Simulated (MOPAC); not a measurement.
# PM6-D3H4 run of AlHF (SMILES [F][AlH])

What is the adiabatic ionisation energy of AlHF at PM6-D3H4? 

The results are computed with MOPAC 23.2.5.

10 further runs of the same task are left out: 1 that didn't finish, 9 set aside as unsound or not needed.

## 1. The molecule

AlHF has 3 atoms, charge 0, and is taken as a doublet. As SMILES, `[F][AlH]`. All atoms were displaced at random from a relaxed shape. The run starts from this shape.

Bond lengths: F1–Al2 1.642 Å, Al2–H3 1.626 Å. Angles: F1–Al2–H3 115.6°.

## 2. A structure relaxation at PM6-D3H4

File input.mop:

```
PM6-D3H4 DOUBLET CYCLES=300 GRADIENTS DISP GNORM=0.01 MULLIK AUX(PRECISION=9) THREADS=1
AlFH
[F][AlH]
F      0.897109 1     0.898912 1     0.584093 1
Al    -0.428683 1     0.327868 1    -0.197932 1
H     -0.482166 1    -1.284103 1    -0.402728 1
```

The run is started by

```console
$ mopac input.mop
```

input.out, cut to the lines that bear on the results:

```text
MOPAC v23.2.5
PM6-D3H4 CALCULATION RESULTS
[...]
 *  GNORM      - EXIT WHEN GRADIENT NORM DROPS BELOW 0.010
[...]
           Empirical Formula: H F Al  =     3 atoms
      MOLECULAR POINT GROUP   :   Cs
[...]
 CYCLE:     1 TIME:   0.008 TIME LEFT:  2.00D  GRAD.:    26.883 HEAT: -28.90523
[...]
 CYCLE:     9 TIME:   0.000 TIME LEFT:  2.00D  GRAD.:     0.009 HEAT: -29.43455
[...]
     SCF FIELD WAS ACHIEVED
[...]
                              SUM =        -29.43455 KCAL/MOL = FINAL HEAT OF FORMATION
          TOTAL ENERGY            =       -535.26479 EV
          ELECTRONIC ENERGY       =       -728.77802 EV
          CORE-CORE REPULSION     =        193.51323 EV
          COSMO AREA              =         80.68 SQUARE ANGSTROMS
          COSMO VOLUME            =         66.12 CUBIC ANGSTROMS
          GRADIENT NORM           =          0.00914          =       0.00528 PER ATOM
          IONIZATION POTENTIAL    =          8.227300 EV
          ALPHA SOMO LUMO (EV)    =         -8.227  0.629
          BETA  SOMO LUMO (EV)    =        -12.827 -0.404
          NO. OF ALPHA ELECTRONS  =          6
          NO. OF BETA  ELECTRONS  =          5
          MOLECULAR WEIGHT        =         46.9878         POINT GROUP:  Cs
[...]
                             CARTESIAN COORDINATES
   1    F        0.896938754     0.914423879     0.585691906
   2   Al       -0.417679527     0.308862278    -0.194030586
   3    H       -0.538358596    -1.253114168    -0.429855641
           Empirical Formula: H F Al  =     3 atoms
      MOLECULAR POINT GROUP   :   Cs
[...]
              NET ATOMIC CHARGES AND DIPOLE CONTRIBUTIONS
  ATOM NO.   TYPE          CHARGE      No. of ELECS.   s-Pop       p-Pop       d-Pop
    1          F          -0.391538        7.3915     1.96635     5.42519
    2         Al           0.448250        2.5518     1.27550     1.25026     0.02600
    3          H          -0.056711        1.0567     1.05671
 DIPOLE           X         Y         Z       TOTAL
 POINT-CHG.    -2.439    -0.713    -1.402     2.903
 HYBRID         0.657     0.062     0.363     0.753
 SUM           -1.783    -0.651    -1.039     2.163
[...]
                    (S**2)  =    0.758609
[...]
 * JOB ENDED NORMALLY *
[...]
```

Run time: 0.06 s. Hardware: 1 thread of AMD EPYC 9R45 (Zen 5), shared host.

Step by step:

```csv
step,energy from the first frame kept (eV),largest force (eV/Å)
0,0.0000,0.8903
1,-0.0138,0.6167
2,-0.0172,0.3375
3,-0.0189,0.1452
4,-0.0200,0.1492
5,-0.0225,0.1364
6,-0.0229,0.0528
7,-0.0229,0.0194
8,-0.0230,0.0003
```

After the run. Bond lengths: F1–Al2 1.644 Å, Al2–H3 1.584 Å. Angles: F1–Al2–H3 119.6°.

## 3. The singlet cation: a geometry optimisation at PM6-D3H4

File input.mop:

```
PM6-D3H4 CHARGE=1 GNORM=0.05 DISP CYCLES=300 AUX(PRECISION=6) THREADS=1


F      0.896939 +1     0.914424 +1     0.585692 +1
Al    -0.417680 +1     0.308862 +1    -0.194031 +1
H     -0.538359 +1    -1.253114 +1    -0.429856 +1
```

The run is started by

```console
$ mopac input.mop
```

input.out, cut to the lines that bear on the results:

```text
MOPAC v23.2.5
PM6-D3H4 CALCULATION RESULTS
[...]
 *  GNORM      - EXIT WHEN GRADIENT NORM DROPS BELOW 0.050
[...]
           Empirical Formula: H F Al  =     3 atoms
      MOLECULAR POINT GROUP   :   Cs
[...]
 CYCLE:     1 TIME:   0.008 TIME LEFT:  2.00D  GRAD.:   112.631 HEAT:  154.7453
[...]
 CYCLE:    12 TIME:   0.000 TIME LEFT:  2.00D  GRAD.:     0.008 HEAT:  131.6223
[...]
     SCF FIELD WAS ACHIEVED
[...]
                              SUM =        131.62233 KCAL/MOL = FINAL HEAT OF FORMATION
          TOTAL ENERGY            =       -528.28190 EV
          ELECTRONIC ENERGY       =       -725.20659 EV
          CORE-CORE REPULSION     =        196.92470 EV
          COSMO AREA              =         79.65 SQUARE ANGSTROMS
          COSMO VOLUME            =         65.05 CUBIC ANGSTROMS
          GRADIENT NORM           =          0.00840          =       0.00485 PER ATOM
          IONIZATION POTENTIAL    =         20.142399 EV
          HOMO LUMO ENERGIES (EV) =        -20.142 -5.162
          NO. OF FILLED LEVELS    =          5
          MOLECULAR WEIGHT        =         46.9878         POINT GROUP:  C*v
[...]
                             CARTESIAN COORDINATES
   1    F        0.801999327     1.083393711     0.552573572
   2   Al       -0.208888169     0.095005814    -0.103997352
   3    H       -1.206453436    -0.880225493    -0.751901226
           Empirical Formula: H F Al  =     3 atoms
      MOLECULAR POINT GROUP   :   C*v
[...]
              NET ATOMIC CHARGES AND DIPOLE CONTRIBUTIONS
  ATOM NO.   TYPE          CHARGE      No. of ELECS.   s-Pop       p-Pop       d-Pop
    1          F          -0.212795        7.2128     1.95733     5.25547
    2         Al           1.144066        1.8559     0.99239     0.82477     0.03877
    3          H           0.068729        0.9313     0.93127
 DIPOLE           X         Y         Z       TOTAL
 POINT-CHG.    -3.223    -3.151    -2.093     4.970
 HYBRID         0.388     0.380     0.252     0.599
 SUM           -2.835    -2.772    -1.841     4.371
[...]
 * JOB ENDED NORMALLY *
[...]
```

It took 0.06 s on 1 thread of AMD EPYC 9R45 (Zen 5), shared host.

Step by step:

```csv
step,energy from the first frame kept (eV),largest force (eV/Å)
0,0.0000,3.8052
1,-0.1627,2.2404
2,-0.2912,1.4470
3,-0.4408,1.4015
4,-0.6332,1.1449
5,-0.8657,1.2510
6,-0.9328,1.3234
7,-0.9840,0.4972
8,-1.0017,0.0729
9,-1.0027,0.0481
10,-1.0027,0.0125
11,-1.0027,0.0003
```

After the run. Bond lengths: F1–Al2 1.559 Å, Al2–H3 1.538 Å. Angles: F1–Al2–H3 180.0°.

## 4. Outcome

Level: PM6-D3H4.

```
                                                               quantity           value
                               run 1, PM6-D3H4: total energy at the end    -19.67062 Eh
                                         run 1, PM6-D3H4: dipole moment          2.16 D
                            run 1, PM6-D3H4: HOMO energy (over α and β)        -8.23 eV
                            run 1, PM6-D3H4: LUMO energy (over α and β)        -0.40 eV
                                     run 1, PM6-D3H4: dispersion energy    -0.36 kJ/mol
                                     run 1, PM6-D3H4: heat of formation  -29.4 kcal/mol
                                                  run 1, PM6-D3H4: ⟨S²⟩           0.759
                                singlet cation: total energy at the end    -19.41400 Eh
                                            singlet cation: HOMO energy       -20.14 eV
                                            singlet cation: LUMO energy        -5.16 eV
                                          singlet cation: HOMO–LUMO gap        14.98 eV
                                      singlet cation: dispersion energy    -0.24 kJ/mol
                                      singlet cation: heat of formation  131.6 kcal/mol
adiabatic ionisation energy (to the singlet cation, no zero-point term)        6.984 eV
```

What this shows: The adiabatic ionisation energy (to the singlet cation, no zero-point term) is 6.98 eV (674 kJ/mol). The optimisation (run 1, PM6-D3H4) took 8 steps and changed the energy by -0.023 eV. The optimisation (singlet cation) took 11 steps and changed the energy by -1.003 eV.
